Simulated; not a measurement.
Computed with an electronic-structure code on PBE0-D4/def2-TZVP structures; ΔE is electronic, products minus reactants. CCSD(T)/CBS is the MP2 limit (def2-TZVPP, def2-QZVPP) plus CCSD(T) − MP2 in def2-TZVPP, frozen cores. DFT in def2-TZVPP. HSE06 is defined as in plane-wave codes. One conformer a species, not always the lowest.

Reaction (isomerisation): `COCSC` → `COC(C)S`

`COCSC`:

Cartesian coordinates in Å:
```
C 0.461 0.938 -1.682
O -0.431 0.982 -0.595
C -1.017 -0.247 -0.301
S 0.093 -1.486 0.411
C 0.453 -0.674 1.975
H -0.053 0.618 -2.599
H 1.293 0.253 -1.488
H 0.845 1.947 -1.822
H -1.821 -0.045 0.408
H -1.438 -0.721 -1.198
H 1.188 -1.286 2.496
H 0.872 0.317 1.803
H -0.445 -0.595 2.591
```

`COC(C)S`:

Z-matrix (Å, degrees):
```
C
O 1 1.406
H 1 1.095 2 111.2
H 1 1.098 2 111.1 3 -121.4
H 1 1.089 2 107.0 3 119.6
C 2 1.392 1 114.5 3 62.2
S 6 1.836 2 113.7 1 -67.4
C 6 1.509 2 107.8 1 167.8
H 6 1.101 2 110.3 1 47.1
H 7 1.343 6 95.5 2 -69.9
H 8 1.092 6 110.1 2 61.1
H 8 1.089 6 110.6 2 -178.6
H 8 1.092 6 109.7 2 -57.9
```

| level | ΔE (kJ/mol) | difference from CCSD(T)/CBS |
| --- | --- | --- |
| LDA (SPW92) | -21.0 | -3.1 |
| PBE-D4 | -13.0 | 4.9 |
| r2SCAN-D4 | -15.8 | 2.1 |
| B97M-V | -18.1 | -0.2 |
| r2SCANh-D4 | -16.1 | 1.8 |
| HSE06-D4 | -14.5 | 3.4 |
| BHLYP-D4 | -15.9 | 2.0 |
| revPBE | -9.6 | 8.3 |
| BLYP | -11.3 | 6.6 |
| CAM-B3LYP | -16.5 | 1.4 |
| CCSD(T)/def2-SVP | -31.8 | -13.9 |
| HF/def2-TZVPP | -15.7 | 2.2 |
| CCSD/def2-TZVPP | -19.5 | -1.6 |
| MP2/def2-QZVPP | -17.8 | 0.1 |
| MP2/CBS(def2) | -17.2 | 0.7 |
| CCSD/CBS(def2) | -18.0 | -0.1 |
| CCSD(T)/CBS | -17.9 | 0 |

**Question.** What do rigid-rotor, harmonic-oscillator terms from PBE0-D4/def2-TZVP frequencies (298.15 K, 1 bar) make of the CCSD(T)/CBS value? (Estimate.)

**Answer.** The program gave: ΔZPE = -4.2 kJ/mol, ΔH = -22.6 kJ/mol, ΔS = -9 J/(mol·K), ΔG = -19.9 kJ/mol.

Largest T1 diagnostic among the species: 0.011.

From BLYP to BHLYP (50 % exact exchange), in def2-TZVPP and without D4, ΔE moves by −4.1 kJ/mol. At CCSD(T), def2-SVP lies −13.9 kJ/mol from the extrapolated value and def2-TZVPP −1.5 kJ/mol.

CCSD(T)/CBS has its own doubt, a few kJ/mol and more with outer-core shells, so smaller differences from it don't rank the levels.

Wall times of runs on species here (13 atoms): PBE-D4/def2-TZVPP single point (2 runs), 2.8 to 2.9 s each; PBE0-D4/def2-TZVPP single point (2 runs), 3.3 to 3.5 s each; r2SCAN-D4/def2-TZVPP single point (2 runs), 5.5 to 6 s each; B97M-V/def2-TZVPP single point (2 runs), 7 to 10 s each; MP2/def2-QZVPP single point (2 runs), 31 to 32 s each; CCSD(T)/def2-TZVPP single point (2 runs), 4.1 to 4.4 min each. They ran on 4 threads of Arm Neoverse V1 or Arm Neoverse V2 (where recorded). Some hosts were shared, and the program was a development build.
